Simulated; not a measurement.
Candidate structures and what became of them. NH3. Multiplicity 1 throughout.

The numbers are results of frozen-core CCSD(T)/def2-TZVP, restricted as run, not measurements.

|  | start | first stationary point | final structure | point group | ΔE (kcal/mol) |
|---|---|---|---|---|---|
| A | trigonal planar | first-order saddle (D3h; trigonal planar; against the end: sorted bond angles differing by up to 13°) | same bonds, pyramidal, angles summing to 320° | C3v | 0.0 |
| B | pyramidal, angles summing to 284° | minimum | same bonds, pyramidal, angles summing to 320° | C3v | 0.0 |
| C | T-shaped | minimum | same bonds, pyramidal, angles summing to 320° | C3v | 0.0 |

A symmetric start tends to keep its symmetry and may stop on a saddle point; such points were followed down their imaginary modes. ΔE is the electronic energy of the final structure above the lowest one found. Bonds are judged by distance (1.2 times the sum of covalent radii, 1.32 for bridging hydrogen, 1.5 where pieces are held stiffly; atoms across a flat four-ring of two O, N, S or halogen bridges, and doubly bridged s-block atoms, are not joined). An optimiser finds the nearest stationary point, so a lower structure may exist.
C: The run left the plane of its flat start without a push: numerical noise or an electronic solution of lower symmetry broke it.
